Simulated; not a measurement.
in.yaml

```yaml
crystal:
  periodic: [false, false, false]
  atoms:
    - {symbol: C, position_ang: [0.000000, 0.000000, 0.000000]}
    - {symbol: F, position_ang: [0.000000, 0.000000, 1.077000]}
basis:
  gaussian: {orbitals: 6-31G}
total_charge: 1
magnetization: {spin_polarized: true, initial_magnetization: 2}
hamiltonian: {xc: {name: PBE}}
output: {orbitals: {seedname: orbitals}}
```

```sh
$ dft run in.yaml --threads 1 --pin off --events-out ev --progress --plain --max-ram 2393MiB
```

The program prints:

```
202 factors; integrals over basis functions are off by at most 1.6e-4 eV
mean field evaluation 1: about -3719.9486 eV, gradient 5.4e1 eV
mean field evaluation 2: about -3645.0172 eV, gradient 1.5e2 eV
mean field evaluation 4: about -3728.6824 eV, gradient 2.5e0 eV
mean field evaluation 8: about -3728.7063 eV, gradient 2.9e-2 eV
mean field evaluation 16: about -3728.6955 eV, gradient 1.2e0 eV
mean field -3728.70631922 eV, -137.0274298232 hartree, gradient 2.5e-5 eV, S^2 2.007138; 3 other end points of the search recorded, 0 dependent functions left out
reference -3728.70633145 eV, -137.0274302729 hartree; 8, 6 occupied and 10, 12 virtual orbitals, 202 factors
Total energy: -3728.70633145 eV, -137.0274302729 hartree
```

Ran on 1 thread of Arm Neoverse V1, shared host: 0.42 s wall, 0.07 GiB peak host memory.
